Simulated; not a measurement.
COS, charge +2, singlet, at a GFN2-xTB geometry of the parent state (a state made from the parent by changing its charge); HF/aug-cc-pVDZ run with an electronic-structure code.

Input for the program:
Input:
```yaml
crystal:
  periodic: [false, false, false]
  atoms:
    - {symbol: O, position_ang: [-0.00000000, -0.00000000, -1.66686897]}
    - {symbol: C, position_ang: [-0.00000000, -0.00000000, -0.51282480]}
    - {symbol: S, position_ang: [0.00000000, 0.00000000, 1.02574379]}
basis:
  gaussian:
    orbitals: aug-cc-pVDZ
hamiltonian:
  xc: hf
total_charge: 2
```

Output, abridged:

```
Functional definition: HF
898 factors; their error is unknown
mean field evaluation 1: about -13839.0867 eV, gradient 8.0e1 eV
mean field evaluation 2: about -13811.3668 eV, gradient 1.3e2 eV
mean field evaluation 4: about -13854.4783 eV, gradient 3.6e0 eV
mean field evaluation 8: about -13854.6026 eV, gradient 1.3e-1 eV
mean field evaluation 16: about -13854.7195 eV, gradient 5.2e0 eV
mean field -13855.01611501 eV, -509.1624509595 hartree, gradient 1.5e-5 eV, S^2 0.000000; 0 other end points of the search recorded, 0 dependent functions left out
reference -13855.01611501 eV, -509.1624509595 hartree; 14, 14 occupied and 59, 59 virtual orbitals, 898 factors
Total energy: -13855.01611501 eV, -509.1624509595 hartree
```
